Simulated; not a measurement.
Born–Oppenheimer molecular dynamics of C$_{4}$H$_{8}$OS (14 atoms, charge 0, multiplicity 1). It starts from a relaxed structure.

Level of theory: RKS BHLYP/STO-3G.

```yaml
ensemble: NVE (Milne-controlled integrator)
time_step: 0.5 fs
steps_asked: 500
starting_velocities_drawn_for: 500 K
seed: 674016
```

First frame:

```xyz
14
Properties=species:S:1:pos:R:3
C 0.635 -1.884 -0.272
C 0.603 -0.459 0.323
C -0.053 0.541 -0.643
O -1.512 0.613 -0.691
C -0.791 1.778 -0.204
S -1.009 2.353 1.483
H -0.379 -2.236 -0.472
H 1.195 -1.897 -1.208
H 1.111 -2.576 0.425
H 0.059 -0.472 1.271
H 1.625 -0.123 0.531
H 0.436 0.579 -1.625
H -0.768 2.628 -0.898
H -1.165 1.126 2.009
```

**Question.** What does the run give?

**Answer.** The run went to its last step.

```json
{
 "steps done": "500",
 "time covered": "250 fs",
 "mean temperature over the second half": "245 K",
 "spread of the potential energy over the second half": "4.7 meV per atom",
 "mean potential energy of the second half above the start": "28.2 meV per atom"
}
```

The conserved energy stayed within 0.069 meV per atom of its start (net change -0.011 meV per atom), so the integration is sound. Over the second half the temperature averaged 0.49 of the 500 K drawn at the start: a run that starts near a minimum puts about half its kinetic energy into the potential. A run of 0.25 ps of so small a system gives no equilibrium averages. Limits of this set-up: minimal basis.

**Question.** What happens to the structure?

**Answer.** The same pairs are bonded in the first frame and the last. Pairs count as bonded within 1.25 times the sum of covalent radii (0.12 Å more for H–H). This is one draw of velocities; another would differ in detail.

**Question.** How do temperature and energy run in time?

**Answer.** 
```csv
time (fs),T (K),potential energy less start (eV),conserved less start (meV/atom)
0,500,0.000,0.00
12.5,240,0.404,-0.01
25,279,0.343,-0.01
37.5,279,0.343,-0.01
50,159,0.529,-0.01
62.5,233,0.414,0.00
75,226,0.424,-0.01
87.5,279,0.343,-0.01
100,228,0.422,-0.01
112.5,283,0.336,-0.01
125,310,0.294,-0.01
137.5,213,0.446,-0.01
150,262,0.369,-0.01
162.5,276,0.348,-0.01
175,209,0.452,-0.01
187.5,205,0.457,-0.01
200,220,0.434,-0.02
212.5,254,0.381,-0.01
225,239,0.404,-0.01
237.5,267,0.360,-0.02
250,243,0.399,-0.01
```

Time of the run: 17 min on 1 thread of Arm Neoverse V2, with other jobs on the host, peak memory 0.086 GiB.
